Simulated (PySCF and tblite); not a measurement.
The numbers below are computed, except where a source is named.
C4H8F2, numbered as in [CH3:1][C@@H:2]([F:3])[C@H:4]([CH3:5])[F:6].

Free energies: BP86-D3(BJ)/6-31+G* (IEF-PCM, cyclohexane) on PBE0-D3(BJ)/def2-SVP structures plus GFN2-xTB thermal terms, symmetry and mirror images included. Conformers within 2.5 kcal/mol (GFN2-xTB free energy) were kept, 4 at most. Programs: PySCF with density fitting and tblite.

Torsions listed: F3–C2–C4–F6. Of a mirror pair one member is shown.

| conformer | shape | symmetry |
| --- | --- | --- |
| 1 | 180° | Ci |
| 2 | 73° | C1 (pair) |

(1) Which of these conformers is the most populated at 298.15 K, and with what share?

(2) Give the DFT energies and free energies relative to the lowest, and all weights.

(3) How does its share change from 250 K to 350 K?

## Answers

(1) Conformer 2, about 61 %. The lead over the next is within the error of the method.

(2) 
```
conformer  shape  E(DFT) kcal/mol  G(298.15 K) kcal/mol  weight %
        1   180°             0.00                  0.26      39.0
        2    73°             0.12                  0.00      61.0
```

(3) From 60 % to 62 %; the mixing entropy goes from 2.16 to 2.17 cal/(mol K).

The run behind this (14 atoms in its input) took 98 s (wall time) on one thread of Intel Xeon at 2.5 GHz. The host was shared with other jobs.
